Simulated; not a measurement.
## Energy of hypothetical hcp-type Se (space group No. 194) less that of trigonal Se, by level of theory

No measured value is used here. The hcp-type cell is a made-up structure with two atoms, far flatter than ideal close packing (PBE: a = 3.66 Å, c = 3.84 Å).

```
level (code)         value (meV/atom)
-------------------  ----------------
PBE                      361
PBEsol                   272
PBE-D3(BJ)        (withheld)
r²SCAN                   454
```

Complete the blanks.


- PBE-D3(BJ), value (meV/atom): 287

Each level is taken at its own relaxed cell. The program's density-functional and Hartree–Fock values are scalar-relativistic unless marked +SOC, with PAW data made under PBE.
